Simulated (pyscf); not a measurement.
HO–CH₂–GeH₃ → GeH₂ [singlet] + H₃C–OH, a 1,1-elimination (singlet surface; C–Ge, Ge–H broken, C–H formed). PySCF, gas phase, ωB97X-D3(BJ)/def2-SVP geometries. Correlated levels are frozen-core, on RHF or UHF. ΔMP2 is the change of the MP2 total energy from the triple- to the quadruple-zeta basis. Energies in kJ/mol from the reactant's lowest minimum found.

Small-basis levels: PySCF, no dispersion term, spherical d functions. AM1 to PM7: differences of heats of formation from MOPAC, which are fitted to 298 K values and so differ in kind from electronic energies by zero-point and thermal terms. GFN2-xTB: tblite. Cost: rough CPU time at the saddle relative to B3LYP/6-31G*+LANL2DZ, from one job on a shared machine; factors of about two are within its scatter, so PBE's entry doesn't show that it is inherently dearer than B3LYP.

```json
[
 {"level": "HF/6-31G*+LANL2DZ", "barrier": "319.5", "reaction energy": "+91.3", "cost": "0.1"},
 {"level": "PBE/6-31G*+LANL2DZ", "barrier": "204.6", "reaction energy": "+131.6", "cost": "2"},
 {"level": "B3LYP/6-31G*+LANL2DZ", "barrier": "236.2", "reaction energy": "+114.6", "cost": "1"},
 {"level": "M06-2X/6-31G*+LANL2DZ", "barrier": "255.5", "reaction energy": "+138.4", "cost": "2"},
  {"level": "GFN2-xTB", "barrier": "204.7", "reaction energy": "+29.8", "cost": "–"},
  {"level": "PM3", "barrier": "195.3", "reaction energy": "+192.6", "cost": "–"},
  {"level": "PM7", "barrier": "244.0", "reaction energy": "+265.6", "cost": "–"},
 {"level": "CCSD(T)/def2-TZVPP + ΔMP2(QZVPP)", "barrier": "238.0", "reaction energy": "+145.1", "cost": "–"}
]
```

Against the last row the barrier runs from -42.7 (PM3) to +81.4 kJ/mol (HF/6-31G*+LANL2DZ). At PM7 this geometry lies under one side, so the entry may be no barrier of that level: it is a single point on another level's saddle. CCSD(T)/def2-TZVPP + ΔMP2(QZVPP) has limits of its own. On the product side the descent ends in a complex, 22.5 kJ/mol under the separated species and 132.3 kJ/mol under the saddle at ωB97X-D3(BJ)/def2-TZVP. At ωB97X-D3(BJ)/def2-TZVP the barrier from the zero used here is 263.1 kJ/mol. One saddle was located; it need not be the lowest between these sides. The CCSD(T) − MP2 part came from the unnamed code, without density fitting, on the same reference. The frozen core leaves the outer d or s,p core shells of the metals and heavy elements correlated in the MP2 and CC values, and def2-TZVPP describes them poorly, which can shift differences by a few kcal/mol. In the def2 sets elements up to Kr have no core potential.
